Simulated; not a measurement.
Job for the program: R-r2SCAN/def2-TZVPPD on H2O (SMILES O) with ghost functions. Files ending in .json are basis or fitting sets from the Basis Set Exchange.

Input:
```yaml
crystal:
  periodic: [false, false, false]
  atoms:
    - {symbol: O, position_ang: [0.24599637, 0.28892396, -0.05210332]}
    - {symbol: H, position_ang: [0.38210262, -0.47114322, -0.62652152]}
    - {symbol: H, position_ang: [-0.54111725, 0.08411645, 0.46665587]}
basis:
  gaussian:
    orbitals: def2-TZVPPD.json
    ghost_atoms:
      - {symbol: F, position_ang: [0.68802618, -0.70510848, 3.74615317]}
      - {symbol: C, position_ang: [0.29158166, 0.43971508, 3.12719194]}
      - {symbol: F, position_ang: [-0.96070809, 0.22613182, 2.60234160]}
      - {symbol: H, position_ang: [0.96935449, 0.65677777, 2.30309635]}
      - {symbol: H, position_ang: [0.21389083, 1.23390006, 3.87016953]}
hamiltonian:
  xc: {name: r2SCAN}
scf: {lower_state_search: off}
```

The log:

```
WARN dft: RAYON_NUM_THREADS=1 ignored (pool sized by the plan → 1); use --threads N
Functional definition: r2SCAN
these checks for a lower state are left out or cut short: stability, starts, cluster_reference, orbital_swaps, neighbouring_geometries, increment
integrals: 0.11 GiB planned
946 factors; their error is unknown
mean field: 0.91 GiB planned
mean field evaluation 1: about -2074.8455 eV, gradient 5.5e1 eV
mean field evaluation 2: about -2060.3889 eV, gradient 1.0e2 eV
mean field evaluation 4: about -2079.6477 eV, gradient 8.6e-1 eV
mean field evaluation 8: about -2079.6445 eV, gradient 2.3e-1 eV
mean field -2079.64451903 eV, -76.4255264407 hartree, gradient 4.3e-6 eV, S^2 0.000000; 0 other end points of the search recorded, 0 dependent functions left out
reference -2079.64453285 eV, -76.4255269486 hartree; 5, 5 occupied and 220, 220 virtual orbitals, 946 factors
Total energy: -2079.64453285 eV, -76.4255269486 hartree
Checks for a lower state left out: stability, starts, cluster_reference, orbital_swaps, neighbouring_geometries, increment
```

Self-consistency was reached.

Cost: about 1.5 core-seconds (a rough figure).
